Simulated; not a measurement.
Input file:

```yaml
crystal:
  periodic: [false, false, false]
  atoms:
    - {symbol: O, position_ang: [0.000000, -0.757817, 1.351907]}
    - {symbol: Ge, position_ang: [0.000000, 0.333827, 0.000000]}
    - {symbol: O, position_ang: [0.000000, -0.757817, -1.351907]}
basis:
  gaussian: {orbitals: cc-pVDZ}
magnetization: {spin_polarized: false, initial_magnetization: 2}
correlation: {active_space: {ras: {orbitals: [7, 2, 30], electrons: 36, max_holes: 2, max_particles: 2}, fixed_orbitals: true}}
```

```sh
$ dft run in.yaml --threads 1 --pin off --events-out ev --progress --plain --max-ram 2393MiB
```

Problem. How does this run end?

Solution. Stopped by an error. The settings were drawn as a stress test.
```
587 factors; integrals over basis functions are off by at most 3.4e-4 eV
mean field evaluation 1: about -60538.8286 eV, gradient 3.6e1 eV
mean field evaluation 2: about -60538.8544 eV, gradient 3.6e1 eV
mean field evaluation 4: about -60542.7416 eV, gradient 3.4e0 eV
mean field evaluation 8: about -60542.3406 eV, gradient 7.1e0 eV
mean field evaluation 16: about -60545.1580 eV, gradient 2.5e-3 eV
mean field evaluation 32: about -60545.1580 eV, gradient 1.2e-6 eV
mean field evaluation 64: about -60544.8854 eV, gradient 2.0e0 eV
mean field evaluation 96: about -60541.7680 eV, gradient 4.8e0 eV
mean field evaluation 128: about -60544.1472 eV, gradient 1.1e0 eV
mean field evaluation 160: about -60542.6130 eV, gradient 2.4e0 eV
mean field -60545.15799601 eV, -2224.9935173712 hartree, gradient 1.1e-6 eV, S^2 2.000000; 14 other end points of the search recorded, 0 dependent functions left out
reference -60545.15799601 eV, -2224.9935173712 hartree; 25, 23 occupied and 30, 32 virtual orbitals, 587 factors
Error: 1 states are sought, and the space of determinants holds 0 states of this symmetry and spin
```

The calculation behind this (3 atoms in its input) lasted 4.8 s of wall time on one thread of Arm Neoverse V1. The host was shared with other jobs. The program was a development build.
